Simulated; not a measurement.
Loss of CH4: C5H8O → C4H4O + CH4

Species: C5H8O (allyl vinyl ether) `C=CCOC=C`, singlet; C4H4O `C#COC=C`, singlet; CH4 (methane) `C`, singlet. This is a balance of energies; it says nothing on the path, which may need atoms to shift.

Shapes, held fixed at every level: PBE0-D4/def2-TZVP. Flexible molecules stand in one conformer, not always the lowest. Programs: an electronic-structure code. The zero-point and thermal change to 298 K, harmonic and unscaled (PBE0-D4/def2-TZVP), is -15.9 kJ/mol.

| level | kind | ΔH(298 K) (kJ/mol) | less CCSD(T)/CBS estimate | core time (sum over the molecules) |
| --- | --- | --- | --- | --- |
| PBE-D4/def2-TZVPP | GGA | +165.8 | +0.8 | 15 s |
| r2SCAN-D4/def2-TZVPP | meta-GGA | +168.6 | +3.6 | 26 s |
| B3LYP-D4/def2-TZVPP | global hybrid | +157.0 | -8.0 | 25 s |
| BHLYP-D4/def2-TZVPP | global hybrid | +169.5 | +4.5 | 17 s |
| B2PLYP/def2-TZVPP | double hybrid | +149.6 | -15.4 | 35 s |
| MP2/def2-TZVPP | perturbation theory | +158.9 | -6.1 | – |
| CCSD(T)/def2-TZVPP | coupled cluster or CI | +163.7 | -1.3 | 30 min |
| CCSD(T)/CBS estimate | coupled cluster or CI | +165.0 | 0.0 | 33 min |

The highest level, CCSD(T)/CBS estimate, gives ΔH(298 K) = +165.0 kJ/mol; the levels span +149.6 to +169.5. The column of differences is taken from that level and isn't an error. No measured value is set beside it here. The CBS estimate extrapolates MP2 from def2-TZVPP and def2-QZVPP and adds CCSD(T) − MP2 in the triple-zeta set, cores frozen. Core time is wall time times threads, on shared x86 and Arm servers, and rough.

Time and hardware: 21 of the runs behind this (inputs of 5 to 14 atoms) took 0.25 s to 6.7 min of wall time each (median 3.1 s), on 2 to 4 threads of Intel Xeon Platinum 8581C (where recorded). For example: PBE-D4/def2-TZVPP single point (3 runs), 0.3 to 2.8 s each; PBE0-D4/def2-TZVP vibrational analysis (3 runs), 1.7 s to 2.7 min each. The times give a sense of scale, and aren't a controlled comparison. Some hosts were shared, so the times are rough. The program was a development build.
